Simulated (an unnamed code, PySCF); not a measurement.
Gas-phase reaction (SMILES): C=CCCC(C)C + 5 C (CH4) → C=C (C2H4) + 5 CC (C2H6) [ethane]; bond separation energy.

Each molecule is optimised on its own at B3LYP-D3(BJ)/def2-TZVP (unnamed code), one conformer each, not searched for the lowest. Correlated levels leave the core frozen unless marked. No spin-orbit coupling. No relativistic terms. Basis-set limits of correlation are two-point, X^-3; Hartree-Fock from the larger set. The bracket is a focal-point correction in the basis named. Thermal terms are rigid-rotor harmonic-oscillator values from B3LYP-D3(BJ) frequencies (unnamed code or PySCF) at 298.15 K and 1 atm. 1 Eh = 627.5095 kcal/mol.

| species | E, RI-MP2/CBS(cc-pVTZ,cc-pVQZ)+[CCSD(T)-MP2]/cc-pVTZ (unnamed code) (Eh) | E, wB97X-V/def2-TZVPD (unnamed code) (Eh) | H - E (Eh) |
|---|---|---|---|
| C=CCCC(C)C | -274.78689 | -275.18014 | 0.20326 |
| C (CH4) | -40.46125 | -40.51531 | 0.04840 |
| C=C (C2H4) | -78.47961 | -78.58890 | 0.05494 |
| CC (C2H6) | -79.71807 | -79.82947 | 0.07887 |

Work out ΔE and ΔH at 298.15 K at the first level, then ΔH at the second.


1. ΔE = [(-78.47961) + 5×(-79.71807)] - [(-274.78689) + 5×(-40.46125)] = 0.02318 Eh = 14.5 kcal/mol at RI-MP2/CBS(cc-pVTZ,cc-pVQZ)+[CCSD(T)-MP2]/cc-pVTZ.
2. The terms H - E add up to 0.00403 Eh, so ΔH = (0.02318 + (0.00403))×627.5095 = 17.1 kcal/mol.
3. At wB97X-V/def2-TZVPD the same steps give ΔE = 12.8 and ΔH = 15.4 kcal/mol, a shift of -1.7 from the first level.
4. Tabulated enthalpies of formation (C=CCCC(C)C -15.7 kcal/mol, CRC Handbook; C (CH4) -17.8 kcal/mol, ATcT 1.112; C=C (C2H4) 12.6 kcal/mol, ATcT 1.112; CC (C2H6) -20.0 kcal/mol, ATcT 1.112) give ΔH = 17.3, so the errors are -0.2 and -1.9 kcal/mol; the tables hold anharmonic motion, scalar relativity, and any other conformers, which both levels lack, and core correlation, which the frozen-core level lacks. G2/97 and CRC values are older and not checked against later work.
